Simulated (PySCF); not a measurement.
# C₄H₇F: spin-spin couplings at several levels of theory, part 4 of 4

PySCF 2.14.0. Atoms count from 0. The steps go on from the part before.

**12. J couplings: B3LYP/cc-pVTZ**

Job settings and geometry (Å):

```
{"job": {"kind": "j", "xc": "B3LYP", "basis": "cc-pVTZ"}, "charge": 0, "multiplicity": 1}
C      1.871841     0.374227    -0.106455
C      0.806827    -0.393842    -0.325422
C     -0.417889    -0.401444     0.536268
C     -1.662481     0.030387    -0.213566
F     -0.242921     0.431679     1.620722
H      2.739558     0.350174    -0.770187
H      1.902914     1.048039     0.753132
H      0.776319    -1.075451    -1.183863
H     -0.566364    -1.424398     0.933992
H     -1.864686    -0.647340    -1.056110
H     -2.533140     0.021955     0.457573
H     -1.527650     1.047887    -0.609340
```

Method: B3LYP/cc-pVTZ indirect spin-spin coupling, non-relativistic, gas phase.

What it wrote:

```text
coarse grid: 9776 points
cycle   1  E = -256.4935790429  dE =  3.568e-01  |g| = 5.939e-01  |ddm| = 7.093e+00
cycle   2  E = -256.4382564233  dE =  5.532e-02  |g| = 8.534e-01  |ddm| = 2.145e+00
cycle   3  E = -256.5594820629  dE = -1.212e-01  |g| = 1.073e-01  |ddm| = 1.241e+00
cycle   4  E = -256.5615100251  dE = -2.028e-03  |g| = 4.012e-02  |ddm| = 2.018e-01
cycle   5  E = -256.5618447936  dE = -3.348e-04  |g| = 1.373e-02  |ddm| = 6.691e-02
cycle   6  E = -256.5618859460  dE = -4.115e-05  |g| = 3.836e-03  |ddm| = 2.338e-02
cycle   7  E = -256.5618892791  dE = -3.333e-06  |g| = 3.406e-04  |ddm| = 5.698e-03
final grid: 94040 points
cycle   8  E = -256.5590813339  dE = -6.530e-05  |g| = 6.910e-03  |ddm| = 9.398e-02
cycle   9  E = -256.5590729066  dE =  8.427e-06  |g| = 9.856e-03  |ddm| = 2.345e-02
cycle  10  E = -256.5590904641  dE = -1.756e-05  |g| = 1.146e-03  |ddm| = 1.319e-02
cycle  11  E = -256.5590906751  dE = -2.110e-07  |g| = 3.540e-04  |ddm| = 2.043e-03
cycle  12  E = -256.5590906991  dE = -2.404e-08  |g| = 1.538e-04  |ddm| = 6.370e-04
cycle  13  E = -256.5590907047  dE = -5.612e-09  |g| = 2.892e-05  |ddm| = 2.519e-04
cycle  14  E = -256.5590907049  dE = -1.809e-10  |g| = 3.931e-06  |ddm| = 4.420e-05
converged SCF energy = -256.5590907049

Indirect spin-spin couplings (Hz)
  i      j    bonds     total        FC       PSO       DSO        SD
  0 C    1 C    1     83.371    92.542    -9.321     0.150         -
  0 C    2 C    2     -1.020    -0.723    -0.273    -0.024         -
  0 C    3 C    3      1.445     1.384     0.123    -0.062         -
  0 C    4 F    3     15.467    17.481    -1.888     0.017    -0.143
  0 C    5 H    1    153.624   152.355     0.727     0.542         -
  0 C    6 H    1    153.657   152.482     0.549     0.626         -
  0 C    7 H    2     -0.503     1.197    -1.179    -0.521         -
  0 C    8 H    3      2.647     2.773     0.274    -0.400         -
  0 C    9 H    4      0.549     0.575     0.256    -0.282         -
  0 C   10 H    4      1.096     1.141     0.328    -0.373         -
  0 C   11 H    4     -0.230    -0.221     0.044    -0.054         -
  1 C    2 C    1     37.976    39.438    -1.735     0.273         -
  1 C    3 C    2      0.520     0.717    -0.212     0.015         -
  1 C    4 F    2     15.653    18.881    -3.420    -0.042     0.233
  1 C    5 H    2      0.383     2.119    -1.245    -0.491         -
  1 C    6 H    2     -2.481    -0.600    -1.453    -0.428         -
  1 C    7 H    1    145.818   144.423     0.554     0.842         -
  1 C    8 H    2     -2.237    -2.088    -0.112    -0.036         -
  1 C    9 H    3      0.639     0.663    -0.083     0.058         -
  1 C   10 H    3      8.009     8.106     0.334    -0.431         -
  1 C   11 H    3      2.592     2.556    -0.044     0.080         -
  2 C    3 C    1     31.771    32.392    -0.857     0.237         -
  2 C    4 F    1   -232.500  -273.524    20.724     0.867    19.433
  2 C    5 H    3      8.825     8.983     0.272    -0.430         -
  2 C    6 H    3      6.072     6.114    -0.025    -0.017         -
  2 C    7 H    2     12.425    12.564    -0.066    -0.072         -
  2 C    8 H    1    134.411   133.386    -0.173     1.199         -
  2 C    9 H    2      2.416     2.369     0.076    -0.030         -
  2 C   10 H    2     -5.367    -5.224    -0.091    -0.052         -
  2 C   11 H    2     -5.618    -5.520    -0.069    -0.029         -
  3 C    4 F    2     19.971    22.132    -2.391    -0.077     0.307
  3 C    5 H    4     -1.696    -1.661     0.259    -0.294         -
  3 C    6 H    4     -1.605    -1.579     0.193    -0.219         -
  3 C    7 H    3      1.239     1.243     0.033    -0.037         -
  3 C    8 H    2     -2.787    -2.635    -0.003    -0.149         -
  3 C    9 H    1    116.119   114.062     1.414     0.642         -
  3 C   10 H    1    121.387   119.449     1.286     0.652         -
  3 C   11 H    1    121.062   119.157     1.229     0.676         -
  4 F    5 H    4      3.951     4.652     0.863    -1.428    -0.136
  4 F    6 H    4      0.987     1.603    -1.907     1.303    -0.012
  4 F    7 H    3     19.047    21.373    -0.104    -2.099    -0.123
  4 F    8 H    2     42.025    38.293     8.246    -0.969    -3.545
  4 F    9 H    3     42.773    44.777     0.259    -2.078    -0.185
  4 F   10 H    3      4.996     4.671     0.958    -0.163    -0.471
  4 F   11 H    3      7.393     7.062     1.018    -0.253    -0.434
  5 H    6 H    2      2.795     3.001     3.188    -3.393         -
  5 H    7 H    3      9.782    10.106     0.314    -0.638         -
  5 H    8 H    4     -2.728    -2.450     1.357    -1.635         -
  6 H    7 H    3     14.923    15.901     2.187    -3.164         -
  6 H    8 H    4     -2.690    -2.467     1.191    -1.415         -
  6 H    9 H    5     -0.157     0.035     1.098    -1.290         -
  6 H   10 H    5     -0.373    -0.216     0.996    -1.154         -
  7 H    8 H    3      2.392     2.355     0.403    -0.366         -
  7 H    9 H    4      0.581     0.412    -0.830     0.998         -
  7 H   11 H    4     -0.185    -0.125     0.530    -0.591         -
  8 H    9 H    3      1.852     1.843     0.354    -0.345         -
  8 H   10 H    3      4.894     4.911     0.314    -0.331         -
  8 H   11 H    3     11.872    12.384     2.336    -2.847         -
  9 H   10 H    2    -12.047   -11.994     2.477    -2.530         -
  9 H   11 H    2    -11.958   -11.917     2.410    -2.451         -
 10 H   11 H    2     -9.890    -9.836     2.404    -2.458         -
```

Wall time 33 s (1 thread of Arm Neoverse V2, shared host); peak memory 0.95 GiB.

The basis is not made for couplings: without tight functions at the nuclei these values are rough.

In short: J(C2,F4) -232.5 Hz, J(C0,H6) 153.7 Hz, J(C0,H5) 153.6 Hz (means over like pairs).

**13. Run by run: spin-spin couplings**

Couplings (Hz), each a mean over the pairs like the one named, with basis size and wall time:

```csv
run,C2–F4,C0–H5,C0–H6,C1–H7,C2–H8,C3–H9,C0–C1,functions,time
LDA/pcJ-1,-246.3,132.2,130.3,125.0,116.5,102.6,58.2,205,13 s
PBE/pcJ-1,-257.5,155.5,154.7,147.2,139.7,122.9,70.4,205,18 s
KT2/pcJ-1,-254.7,166.9,165.1,156.5,148.3,129.0,58.8,205,19 s
PBE0/pcJ-1,-227.6,160.7,160.4,153.0,145.7,126.7,75.5,205,25 s
B97-2/pcJ-1,-221.3,154.5,154.5,146.3,138.4,121.1,74.7,205,24 s
CAM-B3LYP/pcJ-1,-217.9,167.0,167.0,159.0,151.1,131.9,76.7,205,34 s
BHandHLYP/pcJ-1,-194.7,182.7,183.4,174.5,166.1,144.3,90.3,205,27 s
B3LYP/pcJ-0,-313.3,149.2,150.4,143.1,130.4,115.4,59.2,86,7 s
B3LYP/def2-TZVP,-266.5,161.1,161.4,154.5,145.8,127.0,76.6,197,24 s
B3LYP/cc-pVTZ,-232.5,153.6,153.7,145.8,134.4,119.5,83.4,248,33 s
```

**14. What came out**

The summary covers parts 1 to 4.

| quantity | value |
| --- | --- |
| point group | C1 |
| rotational constants (main isotopes) | 8.13, 4.08, 3.07 GHz |
| largest coupling of the table (LDA/pcJ-1) | ¹J(C,F) C2–F4, -246.3 Hz |
| range of J(C2,F4), mean over like pairs | -313.3 to -194.7 Hz |

Single values in the summary come from the first run of each kind that ended normally (LDA/pcJ-1), which need not be the best level. The optimisation took 5 steps and gained 0.105 eV; among the close pairs (by a distance rule), C0–H5 changed most, from 1.059 to 1.093 Å. No frequency check was run at this level, so the end point may be a saddle. In the run at LDA/pcJ-1, the largest coupling of the table is C2–F4, -246.3 Hz, of which the Fermi-contact term gives -289.4 Hz. Couplings across rotatable bonds belong to this one conformer; where others are populated, the observed values are averages. The coupling C2–F4, as a mean over pairs of its kind, runs from -313.3 Hz (B3LYP/pcJ-0) to -194.7 Hz (BHandHLYP/pcJ-1). Couplings from bases without tight functions are rough.
